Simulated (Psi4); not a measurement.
# C2HCl2F (SMILES FC=C(Cl)Cl) at BHLYP/6-31G(d) (spherical functions)

What is the energy change on altering one bond length of C2HCl2F at BHLYP/6-31G* (spherical functions)? 

Program for the calculation: Psi4 1.11.

### Step 1. The structure to begin with

C2HCl2F has 6 atoms, charge 0, and is taken as a singlet. SMILES: `FC=C(Cl)Cl`. Geometry: relaxed at PBE0-D4/def2-TZVP.

Bond lengths: F1–C2 1.325 Å, C2–C3 1.326 Å, C3–Cl4 1.703 Å, C3–Cl5 1.711 Å, C2–H6 1.082 Å. Angles: F1–C2–C3 121.8°, C2–C3–Cl4 122.7°, C2–C3–Cl5 120.2°, Cl4–C3–Cl5 117.2°, F1–C2–H6 114.8°, C3–C2–H6 123.4°.

### Step 2. The energy at BHLYP/6-31G(d) (spherical functions)

File c2hcl2f.inp:

```
memory 2.2 GB

molecule m {
  0 1
  F      0.369860    -1.453540     1.016570
  C      0.335170    -0.183710     0.639080
  C     -0.249490     0.193990    -0.489960
  Cl    -1.002700    -0.907170    -1.549080
  Cl    -0.269610     1.845290    -0.936840
  H      0.816790     0.505150     1.320220
  symmetry c1
}

set {
  puream true
  e_convergence 1e-09
  d_convergence 1e-08
  scf_type pk
  dft_radial_points 99
  dft_spherical_points 590
}

e_tot, wfn = energy('bhhlyp/6-31G*', return_wfn=True)
oeprop(wfn, 'MULLIKEN_CHARGES', 'WIBERG_LOWDIN_INDICES', 'DIPOLE', title='BHHLYP')
print_variables()
```

Launch:

```sh
$ psi4 c2hcl2f.inp c2hcl2f.out -n 1
```

c2hcl2f.out, cut to the lines that bear on the results:

```text
[...]
  Running in c1 symmetry.
[...]
  Nuclear repulsion =  265.257491662507050
[...]
  Multiplicity = 1
[...]
  Nalpha       = 28
  Nbeta        = 28
[...]
    Number of basis functions: 80
[...]
   @RKS iter   1: -1096.84371360842033   -8.52095e-02   3.35207e-03 DIIS/ADIIS
[...]
   @RKS iter  11: -1096.87982924844300   -7.04858e-12   8.77907e-09 DIIS
[...]
    Orbital Energies [Eh]
    ---------------------
    Doubly Occupied:
       1A   -102.823655     2A   -102.821166     3A    -25.349152
       4A    -10.716602     5A    -10.709221     6A     -9.915067
       7A     -9.912360     8A     -7.567142     9A     -7.564473
      10A     -7.559144    11A     -7.559012    12A     -7.556435
      13A     -7.556308    14A     -1.410970    15A     -1.058588
      16A     -0.965825    17A     -0.870767    18A     -0.699012
      19A     -0.637722    20A     -0.601990    21A     -0.580035
      22A     -0.523014    23A     -0.487441    24A     -0.480733
      25A     -0.416164    26A     -0.403114    27A     -0.386931
      28A     -0.307684
[...]
  @RKS Final Energy: -1096.87982924844300
   => Energetics <=
    Nuclear Repulsion Energy =            265.2574916625070500
    One-Electron Energy =               -2040.6298496233662263
    Two-Electron Energy =                 718.6887850207642714
    DFT Exchange-Correlation Energy =     -40.1962563083481754
    Empirical Dispersion Energy =           0.0000000000000000
    VV10 Nonlocal Energy =                  0.0000000000000000
    Total Energy =                      -1096.8798292484430021
[...]
 Multipole Moments:
 ------------------------------------------------------------------------------------
     Multipole            Electronic (a.u.)      Nuclear  (a.u.)        Total (a.u.)
 ------------------------------------------------------------------------------------
 L = 1.  Multiply by 2.5417464519 to convert [e a0] to [Debye]
 Dipole X            :         -0.7581194            1.0074456            0.2493262
 Dipole Y            :         -0.7793051            1.0798372            0.3005321
 Dipole Z            :         -1.1481152            1.5147033            0.3665881
 Magnitude           :                                                    0.5356024
[...]
  Mulliken Charges: (a.u.)
   Center  Symbol    Alpha    Beta     Spin     Total
       1     F     4.65528  4.65528  0.00000 -0.31057
       2     C     2.86405  2.86405  0.00000  0.27189
       3     C     3.14394  3.14394  0.00000 -0.28788
       4    CL     8.46453  8.46453  0.00000  0.07093
       5    CL     8.47247  8.47247  0.00000  0.05507
       6     H     0.39972  0.39972  0.00000  0.20055
   Total alpha = 28.00000, Total beta = 28.00000, Total charge = -0.00000
  Wiberg Bond Indices using Orthogonal Lowdin Orbitals:
[...]
```

Run time: 8.7 s. Hardware: 1 thread of Intel Xeon Platinum 8488C (Sapphire Rapids), shared host; peak memory 0.91 GiB.

### Step 3. The distorted shape

File c2hcl2f.xyz:

```xyz
6
C2HCl2F
F      0.385956    -2.774607     1.374081
C      0.351266    -1.504777     0.996591
C     -0.233394    -1.127077    -0.132449
Cl    -0.986604    -2.228237    -1.191569
Cl    -0.269610     1.845290    -0.936840
H      0.832886    -0.815917     1.677731
```

File run.py:

```python
import psi4

psi4.set_memory(2200000000)
psi4.set_num_threads(1)
psi4.core.set_output_file('psi4.out', False)

with open('c2hcl2f.xyz') as f:
    atoms = ''.join(f.readlines()[2:])
molecule = psi4.geometry('0 1\n' + atoms + 'symmetry c1')

psi4.set_options({
    'basis': '6-31G*',
    'puream': True,
    'e_convergence': 1e-09,
    'd_convergence': 1e-08,
    'scf_type': 'pk',
    'dft_radial_points': 99,
    'dft_spherical_points': 590,
})

result, w = psi4.energy('bhhlyp', molecule=molecule, return_wfn=True)
psi4.oeprop(w, 'MAYER_INDICES', 'QUADRUPOLE', 'LOWDIN_CHARGES', title='BHHLYP')
print(f'bhhlyp energy: {result:.10f} Eh')
```

Launch:

```sh
$ python run.py
```

psi4.out, cut to the lines that bear on the results:

```text
[...]
  Running in c1 symmetry.
[...]
  Nuclear repulsion =  222.840122813510504
[...]
  Multiplicity = 1
[...]
  Nalpha       = 28
  Nbeta        = 28
[...]
    Number of basis functions: 80
[...]
   @RKS iter   1: -1096.57058840023524   -4.26648e-01   4.97303e-03 ADIIS/DIIS
[...]
   @RKS iter  15: -1096.71859160152508   -1.36424e-11   5.44094e-09 DIIS
[...]
  @RKS Final Energy: -1096.71859160152508
   => Energetics <=
    Nuclear Repulsion Energy =            222.8401228135105043
    One-Electron Energy =               -1955.2503559134095212
    Two-Electron Energy =                 675.7711524013807320
    DFT Exchange-Correlation Energy =     -40.0795109030067636
    Empirical Dispersion Energy =           0.0000000000000000
    VV10 Nonlocal Energy =                  0.0000000000000000
    Total Energy =                      -1096.7185916015250768
[...]
 Multipole Moments:
 ------------------------------------------------------------------------------------
     Multipole            Electronic (a.u.)      Nuclear  (a.u.)        Total (a.u.)
 ------------------------------------------------------------------------------------
 L = 1.  Multiply by 2.5417464519 to convert [e a0] to [Debye]
 Dipole X            :         -0.8475280            1.0131073            0.1655792
 Dipole Y            :         -2.0458803            0.6151612           -1.4307191
 Dipole Z            :         -0.9909325            1.6404553            0.6495228
 Magnitude           :                                                    1.5799536
 L = 2.  Multiply by 1.3450342976 to convert [e a0^2] to [Debye ang]
 Quadrupole XX       :        -87.8408127           57.5693702          -30.2714425
 Quadrupole XY       :         -9.7238359           10.6212371            0.8974012
[...]
```

The script printed:

```text
bhhlyp energy: -1096.7185916015 Eh
```

Run time: 9.9 s. Hardware: 1 thread of Intel Xeon Platinum 8488C (Sapphire Rapids), shared host; peak memory 0.86 GiB.

### Step 4. What came out

At BHLYP/6-31G* (spherical functions):

| quantity | value |
| --- | --- |
| first shape: total energy | -1096.87983 Eh |
| first shape: dipole moment | 1.36 D |
| first shape: HOMO energy | -8.37 eV |
| first shape: LUMO energy | 1.08 eV |
| first shape: HOMO–LUMO gap | 9.45 eV |
| distorted shape: total energy | -1096.71859 Eh |
| distorted shape: dipole moment | 4.02 D |
| distorted shape: HOMO energy | -9.37 eV |
| distorted shape: LUMO energy | -5.10 eV |
| distorted shape: HOMO–LUMO gap | 4.27 eV |
| energy change with the C3–Cl5 bond stretched from 1.711 to 3.080 Å | 4.387 eV |

In words: With the C3–Cl5 bond stretched from 1.711 to 3.080 Å the energy rises by 4.39 eV (101 kcal/mol). The first shape isn't relaxed at this level, so the change isn't measured from a minimum. A restricted reference can't describe the breaking bond well at this length.
